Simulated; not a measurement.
Reaction: C2H3F (SMILES C=CF) → C2H3 (SMILES [CH]=C, doublet) + F (doublet) (the C-F bond breaks)
Each species at its own B3LYP-D3(BJ)/def2-TZVP minimum.

Total energies in hartree. Radicals and triplets start from unrestricted determinants; spin-orbit coupling is neglected. Cores are frozen in correlated methods. No relativity. The UHF reference of C2H3 ([CH]=C, doublet) is spin-contaminated (<S^2> up to 0.19 over the pure value in the sets run).

| species | HF/cc-pVTZ | CCSD(T)/cc-pVTZ | HF/cc-pVQZ | CCSD(T)/cc-pVQZ | CCSD(T)/cc-pVDZ | CCSDT(Q)/cc-pVDZ |
|---|---|---|---|---|---|---|
| 1: C2H3F (SMILES C(=C)F) | -176.95362 | -177.57071 | -176.96725 | -177.62568 | -177.38740 | -177.38921 |
| 2: C2H3 (SMILES [CH]=C, doublet) | -77.41972 | -77.75200 | -77.42479 | -77.77372 | -77.67385 | -77.67568 |
| 3: F (doublet) | -99.40552 | -99.62036 | -99.41377 | -99.65026 | -99.52757 | -99.52776 |

Task: Work out the bond dissociation energy (0 K, harmonic B3LYP-D3(BJ) zero-point energies) in kcal/mol: take Hartree-Fock from cc-pVQZ, extrapolate the CCSD(T) correlation energy as X^-3 (X = 3, 4), and add CCSDT(Q) - CCSD(T) in cc-pVDZ. The further terms named in the bracket sum to -0.00751 hartree. 1 hartree = 627.51 kcal/mol.

Result: 
Species 1: correlation (64·(-0.65843) - 27·(-0.61709))/37 = -0.68860; step -0.00181; E1 = -176.96725 + (-0.68860) + (-0.00181) = -177.65766
Species 2: correlation (64·(-0.34893) - 27·(-0.33228))/37 = -0.36108; step -0.00183; E2 = -77.42479 + (-0.36108) + (-0.00183) = -77.78770
Species 3: correlation (64·(-0.23649) - 27·(-0.21484))/37 = -0.25229; step -0.00019; E3 = -99.41377 + (-0.25229) + (-0.00019) = -99.66625
-1·E1 +1·E2 +1·E3 -0.00751 = 0.19620 hartree = 123.1 kcal/mol.
